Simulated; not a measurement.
A nudged elastic band was laid between two geometries of C$_{3}$H$_{3}$NO (8 atoms, charge 0, multiplicity 1).

All numbers below come from an electronic-structure code, RKS B3LYP-D4/def2-SVP.

```yaml
movable_images: 7
climbing_image: yes
spring: 5.0 eV/Å²
optimiser: quadratic models (default)
start_path: IDPP
force_threshold: 0.05 eV/Å
iteration_limit: 37
end_points: relaxed
```

Image 0:

```xyz
8
Properties=species:S:1:pos:R:3
O -0.097 1.910 -0.128
C 0.013 0.606 -0.052
C 0.962 -0.352 -0.133
C -0.240 -1.253 0.123
N -1.158 -0.344 0.202
H -1.032 2.140 0.004
H 2.032 -0.427 -0.297
H -0.387 -2.337 0.224
```

Image 8:

```xyz
8
Properties=species:S:1:pos:R:3
O -0.554 1.835 -0.050
C -0.260 0.556 -0.005
C 0.786 -0.293 -0.109
C -0.318 -1.323 0.140
N -1.317 -0.511 0.240
H 0.250 2.353 -0.215
H 1.859 -0.256 -0.282
H -0.353 -2.418 0.225
```

(1) Which bonds break or form, and what moves?

(2) What energy profile does the band end with?

(3) What is the geometry of the highest image?

(4) What are the harmonic wavenumbers there?

Results:

(1) No bond is made or broken. The dihedral H6–O1–C2–N5 goes from 0 to -180°.

(2) The run converged. The highest image is number 5 of 0 to 8, 0.36 eV above the first end and 0.28 eV above the last; the last end lies 0.08 eV above the first. A vibrational analysis at the climbing image gives one clearly imaginary mode, 496i cm⁻¹: a first-order saddle point.

```
image  path coordinate (Å)  energy (eV)  dihedral H6–O1–C2–N5 (°)
    0                 0.00         0.00                         0
    1                 0.23         0.04                       -20
    2                 0.46         0.12                       -40
    3                 0.70         0.23                       -60
    4                 0.93         0.32                       -80
    5                 1.16         0.36                      -101
    6                 1.48         0.27                      -131
    7                 1.80         0.12                      -159
    8                 2.12         0.08                      -180
```

(3) 
```xyz
8
Properties=species:S:1:pos:R:3
O -0.273 1.883 0.334
C -0.103 0.578 0.176
C 0.823 -0.283 -0.272
C -0.220 -1.338 0.168
N -1.112 -0.530 0.610
H -0.562 2.309 -0.487
H 1.812 -0.239 -0.724
H -0.271 -2.435 0.140
```

(4) 496i, 288, 401, 616, 672, 716, 802, 879, 957, 1110, 1141, 1244, 1249, 1647, 1754, 3150, 3246, 3779 cm⁻¹.

Time of the run: 6 min on 1 thread of Intel(R) Xeon(R) Processor @ 2.50GHz (Skylake/Cascade Lake), with other jobs on the host, peak memory 0.17 GiB.
